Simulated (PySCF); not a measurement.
Structure problem from calculated spectra and properties.

Elements present: C and H. Monoisotopic mass: 68.0626 u.

| Quantity | Value |
| --- | --- |
| Dipole | 0.25 D [B97-2/pcSseg-2] |
| Rotational structure | rotational constants A, B, C: 7.347, 7.254, 3.964 GHz [PBE0-D3(BJ)/def2-SVP] |
| Couplings | largest of the computed one-bond spin–spin couplings (means over like bonds): 13C–1H +170.8 (×2), 13C–1H +135.6 (×4), 13C–1H +135.2 (×2), 13C–13C +74.3, 13C–13C +41.5 (×2), 13C–13C +35.0 (×2) Hz [B3LYP/pcJ-1, spin–dipole term left out] |
| 1H NMR | chemical shifts (computed TMS as zero) by class: 6.02 (2 H), 2.43 (4 H), 1.86 (2 H) ppm [GIAO B97-2/pcSseg-2] |
| 13C NMR | chemical shifts (computed TMS as zero) by class: 140.7 (2 C), 37.0 (2 C), 27.2 (1 C) ppm [GIAO B97-2/pcSseg-2] |
| XPS | C1s 290.0 (×2), C1s 290.5, C1s 290.6 (×2) eV [ΔSCF SCAN, pcX-2 on the ionised atom, pcseg-1 elsewhere, spin-free X2C] |

Gas-phase values; electronic properties from PySCF, density fitting. Levels stand in brackets. Geometry: PBE0-D3(BJ)/def2-SVP, one conformer, isolated molecule. Each NMR value is the plain mean over a class of atoms that symmetry, rotation or inversion makes alike.

Problem. Which formula fits the mass and the elements?

Solution. C5H8 (calculated 68.0626). No other formula that holds each of these elements comes within 0.0003 u with a fitting electron parity and a possible valence count.

Problem. Give a SMILES that accounts for the data.

Solution. Numbering: `[CH:1]1=[CH:2][CH2:3][CH2:4][CH2:5]1`. Its formula, C5H8, gives 2 degrees of unsaturation: 1 ring and 1 π bond in the structure found. 5 carbons fall into 3 classes; from least to most shielded: alkene CH carbon [C1/C2] (140.7 ppm, 2 C), allylic carbon [C3/C5] (37.0 ppm, 2 C), ring CH2 carbon [C4] (27.2 ppm). Hydrogen classes from least to most shielded: 2 H on 2 alkene CH carbons, C1/C2 (6.02 ppm), 4 H on 2 allylic carbons, C3/C5 (2.43 ppm), 2 H on a ring CH2 carbon, C4 (1.86 ppm). The couplings run between: +170.8 Hz, alkene CH carbon [C1] and its hydrogen (with 1 like pair); +135.6 Hz, allylic carbon [C3] and its hydrogen (with 3 like pairs); +135.2 Hz, ring CH2 carbon [C4] and its hydrogen (with 1 like pair); +74.3 Hz, alkene CH carbon [C1] and alkene CH carbon [C2]; +41.5 Hz, alkene CH carbon [C1] and allylic carbon [C5] (with 1 like pair); +35.0 Hz, allylic carbon [C3] and ring CH2 carbon [C4] (with 1 like pair). The core levels belong to: C1s 290.0 eV, alkene CH carbon [C1/C2]; C1s 290.5 eV, ring CH2 carbon [C4]; C1s 290.6 eV, allylic carbon [C3/C5]. The optimised geometry has point group Cs and is an asymmetric top. Structure: cyclopentene, `C1=CCCC1`. Computed isomers that give other values at the same levels: `C=CC1CC1` (core binding energies: C1s 290.0, C1s 290.5, C1s 290.6 (×2), C1s 290.7 eV); `C=C/C=C\C` (rotational constant A: 15.906 GHz; this holds for the one conformer computed); `C=C/C=C/C` (rotational constant A: 28.615 GHz; this holds for the one conformer computed). The assignments are read from this structure; whether some other isomer fits the data as well wasn't checked.

Timing: 7 timed runs behind this (inputs of 13 atoms) took 19 to 50 s of wall time each (median 24 s), on one thread of Arm Neoverse V2 (where recorded). Of these: PBE0-D3(BJ)/def2-SVP geometry optimisation (3 runs), 19 to 32 s each; B3LYP/pcJ-1 indirect spin-spin coupling, 24 s; B97-2/pcSseg-2 NMR shielding, 44 s. Each time covers all that its run computed. Some hosts were shared with other jobs.
